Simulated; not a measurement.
Input file:

```yaml
crystal:
  periodic: [false, false, false]
  atoms:
    - {symbol: N, position_ang: [-1.073194, -0.018366, -0.028586]}
    - {symbol: H, position_ang: [-1.370474, 0.949467, -0.028586]}
    - {symbol: H, position_ang: [-1.370473, -0.420665, 0.851673]}
    - {symbol: H, position_ang: [-0.060733, -0.018366, -0.028587]}
    - {symbol: N, position_ang: [1.274806, -0.018365, -0.028587]}
basis:
  gaussian: {orbitals: cc-pVDZ}
magnetization: {spin_polarized: false, initial_magnetization: 3}
hamiltonian: {xc: pbe}
correlation: {method: fic_mrcisd_q, electrons: all, active_space: {window: {electrons: 5, orbitals: 5}}}
```

```sh
$ dft run in.yaml --threads 1 --pin off --events-out ev --progress --plain --max-ram 2393MiB
```

Question: One thing in this input was set wrong on purpose, beside settings that are merely unusual. What is the gravest fault, and what does the program do?

Answer: Active space on a functional. How the run ends: refused.
```
Error: invalid value for `correlation.active_space`: it starts from restricted Hartree–Fock orbitals; set hamiltonian.xc: hf without magnetization.spin_polarized
```

The run behind this (5 atoms in its input) lasted 0.03 s of wall time on one thread of Arm Neoverse V2. The host was shared with other jobs. The program was a development build.
